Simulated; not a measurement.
Results of LDA (plane waves, PAW) for rock-salt HfC.

Settings: plane-wave cutoff 520 eV, 16×16×16 k mesh, Fermi–Dirac smearing 0.1 eV, perturbation theory, force constants from a 4×4×4 q mesh, scalar-relativistic PAW data made under PBE.

Quasi-harmonic results against temperature at zero pressure (zero-point motion included, B isothermal):

```tsv
T (K)	a (Å)	linear α (10⁻⁶/K)	B (GPa)	C_P (J/K per mol of atoms)	Grüneisen γ
100	4.5808	2.47	256.7	8.36	1.65
200	4.5824	4.26	255.0	14.80	1.60
400	4.5873	6.03	250.5	21.33	1.56
600	4.5932	6.72	245.5	23.63	1.56
700	4.5963	6.94	242.9	24.26	1.56
800	4.5996	7.12	240.2	24.73	1.56
900	4.6029	7.28	237.5	25.11	1.56
```

The crystal is taken as a harmonic solid at every temperature: melting, phase changes and anharmonicity beyond the change of volume are not seen, nor the electrons' share in a metal.

The program is a first-principles code.
